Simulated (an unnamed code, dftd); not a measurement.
Reaction: CH2O (SMILES O=C) + H+ → CH3O+ (SMILES C=[OH+])
Each species at its own B3LYP-D3(BJ)/def2-TZVP minimum (unnamed code).

Quantity: proton affinity (enthalpy at 298 K, B3LYP-D3(BJ) rigid-rotor harmonic-oscillator terms), positive where energy is released, in kJ/mol. Radicals and triplets start from unrestricted determinants; spin-orbit coupling is neglected. CBS(X,Y): correlation extrapolated as X^-3, Hartree-Fock from the larger set (Q,5: extrapolated as (X+1)exp(-9√X)). A bracket is a step between two methods taken in the basis named. The functionals are non-relativistic, so their misses hold any scalar relativity. '+ core + X2C': CCSD(T) terms for core correlation (cc-pwCVTZ) and scalar relativity (cc-pVTZ-DK).

Compared with CCSD(T)/CBS(cc-pVQZ,cc-pV5Z) + [CCSDT(Q) - CCSD(T)]/cc-pVTZ + [CCSDTQ - CCSDT(Q)]/cc-pVDZ + core + X2C (unnamed code): 710.7 kJ/mol.

Rank these levels by how close they come to it, closest first: PBE/def2-TZVPD (unnamed code); wB97X-V/def2-TZVPD (unnamed code); PBE-D3(BJ)/def2-TZVPD (unnamed code + dftd3).

wB97X-V/def2-TZVPD (716.1 kJ/mol, difference 5.4), PBE-D3(BJ)/def2-TZVPD (703.1 kJ/mol, difference -7.6), PBE/def2-TZVPD (702.1 kJ/mol, difference -8.6)
